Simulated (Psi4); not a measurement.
# CH6N2 (methylhydrazine): MP3/cc-pVDZ

What is the energy change on altering one bond length of CH6N2 (methylhydrazine) at MP3/cc-pVDZ? 

The calculation is run with Psi4 1.11.

3 further runs of the same task are left out: 1 that didn't finish, 2 set aside as unsound or not needed.

## 1. The system as given

The species is CH6N2 (9 atoms), meant as a singlet with charge 0. SMILES: `CNN`. The shape is that of a PBE0-D4/def2-TZVP optimisation. This is one conformer, not always the lowest.

Bond lengths: C1–N2 1.445 Å, N2–N3 1.412 Å, C1–H4 1.102 Å, C1–H5 1.093 Å, C1–H6 1.091 Å, N2–H7 1.015 Å, N3–H8 1.017 Å, N3–H9 1.011 Å. Some angles: C1–N2–N3 110.6°, C1–N2–H7 109.7°, N3–N2–H7 111.5°, N2–C1–H4 114.0°, N2–C1–H5 108.8°, N2–C1–H6 109.0°, N2–N3–H8 112.5°, N2–N3–H9 108.7°, H4–C1–H5 108.3°, H4–C1–H6 107.9°.

## 2. The energy at MP3/cc-pVDZ

Contents of ch6n2.json:

```json
{
  "schema_name": "qcschema_input",
  "schema_version": 1,
  "molecule": {
    "schema_name": "qcschema_molecule",
    "schema_version": 2,
    "symbols": ["C", "N", "N", "H", "H", "H", "H", "H", "H"],
    "geometry": [-1.19487383, 1.46038035, -0.78782682, 1.16596102, 0.32956824, -0.01322808, 0.73113504, -1.65936851, 1.71058009, -2.53109917, 0.12037555, -1.65728981, -0.7997321, 2.960067, -2.15145319, -2.11441456, 2.29223779, 0.85925847, 2.12877648, -0.2774118, -1.55770124, 0.31161584, -3.31665832, 0.8307236, 2.30263128, -1.9091903, 2.76693699],
    "molecular_charge": 0,
    "molecular_multiplicity": 1,
    "fix_symmetry": "c1",
    "fix_com": true,
    "fix_orientation": true
  },
  "driver": "energy",
  "model": {
    "method": "mp3",
    "basis": "cc-pVDZ"
  },
  "keywords": {
    "puream": true,
    "e_convergence": 1e-09,
    "d_convergence": 1e-08,
    "scf_type": "pk",
    "num_frozen_docc": 3,
    "mp_type": "conv"
  }
}
```

The run is started by

```bash
$ psi4 --qcschema ch6n2.json -n 1 --memory 1600MB
```

stdout (excerpt; [...] marks lines left out):

```text
[...]
  Running in c1 symmetry.
[...]
  Nuclear repulsion =   84.563479771098315
[...]
  Multiplicity = 1
[...]
  Nalpha       = 13
  Nbeta        = 13
[...]
    Number of basis functions: 72
[...]
   @RHF iter   1:  -150.12667532164573   -5.15285e-01   5.40598e-03 DIIS/ADIIS
[...]
   @RHF iter  11:  -150.21866727538193   -1.66551e-11   8.85070e-09 DIIS
[...]
    Orbital Energies [Eh]
    ---------------------
    Doubly Occupied:
       1A    -15.563868     2A    -15.561998     3A    -11.240659
       4A     -1.267958     5A     -1.044037     6A     -0.868864
       7A     -0.684704     8A     -0.663233     9A     -0.594486
      10A     -0.545946    11A     -0.520000    12A     -0.403816
      13A     -0.373505
[...]
  @RHF Final Energy:  -150.21866727538193
   => Energetics <=
    Nuclear Repulsion Energy =             84.5634797710983150
    One-Electron Energy =                -370.8981480867896607
    Two-Electron Energy =                 136.1160010403094418
    Total Energy =                       -150.2186672753819323
[...]
 Multipole Moments:
 ------------------------------------------------------------------------------------
     Multipole            Electronic (a.u.)      Nuclear  (a.u.)        Total (a.u.)
 ------------------------------------------------------------------------------------
 L = 1.  Multiply by 2.5417464519 to convert [e a0] to [Debye]
 Dipole X            :         -5.1933143            5.4082072            0.2148929
 Dipole Y            :          0.1694433           -0.6768999           -0.5074566
 Dipole Z            :         -6.7651450            6.2449780           -0.5201671
 Magnitude           :                                                    0.7578027
[...]
	SCS-MP2 Total Energy (a.u.)        :  -150.70671025137227
	SOS-MP2 Total Energy (a.u.)        :  -150.70530968295955
[...]
	SOS-PI-MP2 Total Energy (a.u.)     :  -150.74274371431167
[...]
	MP2 Total Energy (a.u.)            :  -150.70951138819774
[...]
	SCS-MP3 Total Energy (a.u.)        :  -150.71470120469471
[...]
	MP3 Total Energy (a.u.)            :  -150.74147520148745
[...]
```

The result, in JSON:

```text
{
 "driver": "energy",
 "model": {
  "method": "mp3",
  "basis": "cc-pVDZ"
 },
 "success": true,
 "return_result": -150.74147520148745,
 "properties": {
  "calcinfo_nbasis": 72,
  "calcinfo_nmo": 72,
  "calcinfo_nalpha": 13,
  "calcinfo_nbeta": 13,
  "calcinfo_natom": 9,
  "nuclear_repulsion_energy": 84.56347977109832,
  "return_energy": -150.74147520148745,
  "scf_one_electron_energy": -370.89814808678966,
  "scf_two_electron_energy": 136.11600104030944,
  "scf_dipole_moment": [0.21489289478913332, -0.5074565833089251, -0.5201670583897045],
  "scf_total_energy": -150.21866727538193,
  "scf_iterations": 11,
  "mp2_same_spin_correlation_energy": -0.11650379929456871,
  "mp2_opposite_spin_correlation_energy": -0.374340313521237,
  "mp2_singles_energy": 0.0,
  "mp2_doubles_energy": -0.49084411281580564,
  "mp2_correlation_energy": -0.4908441128158074,
  "mp2_total_energy": -150.70951138819774
 }
}
```

It took 11 s on 1 thread of Intel Xeon Platinum 8259CL at 2.50GHz (Skylake/Cascade Lake), shared host; peak memory 0.41 GiB.

## 3. The distorted shape, same level

Contents of calc.inp:

```
memory 1.6 GB

molecule {
  0 1
  C     -0.98510100     2.28907628    -0.34787212
  N      1.37573385     1.15826416     0.42672662
  N      0.94090787    -0.83067258     2.15053479
  H     -2.32132634     0.94907148    -1.21733511
  H     -0.58995927     3.78876293    -1.71149849
  H     -1.90464173     3.12093372     1.29921317
  H      2.33854931     0.55128413    -1.11774655
  H      0.31161584    -3.31665832     0.83072360
  H      2.51240411    -1.08049438     3.20689169
  units bohr
  symmetry c1
}

set globals {
  basis           cc-pVDZ
  puream          true
  e_convergence   1e-09
  d_convergence   1e-08
  scf_type        pk
  num_frozen_docc 3
  mp_type         conv
}

energy("mp3")
```

The run is started by

```bash
$ psi4 calc.inp calc.out -n 1
```

calc.out (excerpt; [...] marks lines left out):

```text
[...]
  Running in c1 symmetry.
[...]
  Nuclear repulsion =   82.793322992066848
[...]
  Multiplicity = 1
[...]
  Nalpha       = 13
  Nbeta        = 13
[...]
    Number of basis functions: 72
[...]
   @RHF iter   1:  -150.01384566264488   -7.03653e-01   5.57435e-03 DIIS/ADIIS
[...]
   @RHF iter  13:  -150.12852629451521   -7.98650e-12   6.79206e-09 DIIS
[...]
    Orbital Energies [Eh]
    ---------------------
    Doubly Occupied:
       1A    -15.611497     2A    -15.582326     3A    -11.246734
       4A     -1.268504     5A     -1.028283     6A     -0.869085
       7A     -0.685835     8A     -0.625827     9A     -0.581672
      10A     -0.529794    11A     -0.520737    12A     -0.409129
      13A     -0.360076
[...]
  @RHF Final Energy:  -150.12852629451521
   => Energetics <=
    Nuclear Repulsion Energy =             82.7933229920668481
    One-Electron Energy =                -367.2047007220743353
    Two-Electron Energy =                 134.2828514354922618
    Total Energy =                       -150.1285262945152112
[...]
 Multipole Moments:
 ------------------------------------------------------------------------------------
     Multipole            Electronic (a.u.)      Nuclear  (a.u.)        Total (a.u.)
 ------------------------------------------------------------------------------------
 L = 1.  Multiply by 2.5417464519 to convert [e a0] to [Debye]
 Dipole X            :          1.4781742           -1.1854257            0.2927485
 Dipole Y            :          0.1674836           -0.3406089           -0.1731254
 Dipole Z            :          0.9855190           -1.5084650           -0.5229460
 Magnitude           :                                                    0.6238162
[...]
	SCS-MP2 Total Energy (a.u.)        :  -150.63335347580718
	SOS-MP2 Total Energy (a.u.)        :  -150.63244519260678
[...]
	SOS-PI-MP2 Total Energy (a.u.)     :  -150.67120818476766
[...]
	MP2 Total Energy (a.u.)            :  -150.63517004220796
[...]
	SCS-MP3 Total Energy (a.u.)        :  -150.64108374506975
[...]
	MP3 Total Energy (a.u.)            :  -150.66609111925817
[...]
```

Run time: 8.7 s. Hardware: 1 thread of Intel Xeon Platinum 8259CL at 2.50GHz (Skylake/Cascade Lake), shared host; peak memory 0.41 GiB.

## 4. Results

At MP3/cc-pVDZ, 3 core orbitals frozen:

| quantity | value |
| --- | --- |
| first shape: total energy | -150.74148 Eh |
| first shape: HOMO energy (Hartree–Fock orbitals) | -10.16 eV |
| first shape: LUMO energy (Hartree–Fock orbitals) | 4.95 eV |
| first shape: HOMO–LUMO gap (Hartree–Fock orbitals) | 15.11 eV |
| first shape: correlation energy (3 core orbitals frozen) | -522.8 mEh |
| distorted shape: total energy | -150.66609 Eh |
| distorted shape: HOMO energy (Hartree–Fock orbitals) | -9.80 eV |
| distorted shape: LUMO energy (Hartree–Fock orbitals) | 3.32 eV |
| distorted shape: HOMO–LUMO gap (Hartree–Fock orbitals) | 13.12 eV |
| distorted shape: correlation energy (3 core orbitals frozen) | -537.6 mEh |
| energy change with the N3–H8 bond stretched from 1.017 to 1.526 Å | 2.051 eV |

With the N3–H8 bond stretched from 1.017 to 1.526 Å the energy rises by 2.05 eV (198 kJ/mol). The first shape isn't relaxed at this level, so the change isn't measured from a minimum.
